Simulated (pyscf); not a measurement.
H₃C–Zn–CH₃ (SMILES [CH3][Zn][CH3]) + H• (SMILES [H]) → [H₃C–Zn]• (SMILES [CH3][Zn]) + CH₄ (SMILES C), a substitution at C (doublet surface; C–Zn broken, C–H formed). Optimised with ωB97X-D3(BJ)/def2-SVP in PySCF. Energies in kcal/mol from the separated reactants.

AM1 to PM7: differences of heats of formation from MOPAC, which are fitted to 298 K values and so differ in kind from electronic energies by zero-point and thermal terms. Open shells are spin-unrestricted. 

Question: In single points PM6 puts the saddle at 21.6 kcal/mol and the reaction energy at -40.9 kcal/mol. Should these be trusted to within a few kcal/mol? Compare with ωB97M-D3(BJ)/def2-TZVP.

Answer: ωB97M-D3(BJ)/def2-TZVP gives ΔE‡ = 17.3 kcal/mol and ΔE = -37.1 kcal/mol. PM6 lies 4.3 kcal/mol over it in the barrier and 3.8 kcal/mol under it in the reaction energy, so on this step it does not hold to within 3.0 kcal/mol. ωB97M-D3(BJ)/def2-TZVP has limits of its own. Abstraction by the radical was not located in this set and often lies lower. This is the saddle that the search found; another between the same sides may lie lower. The angle at the attacked C is 180°. In the def2 sets elements up to Kr have no core potential.
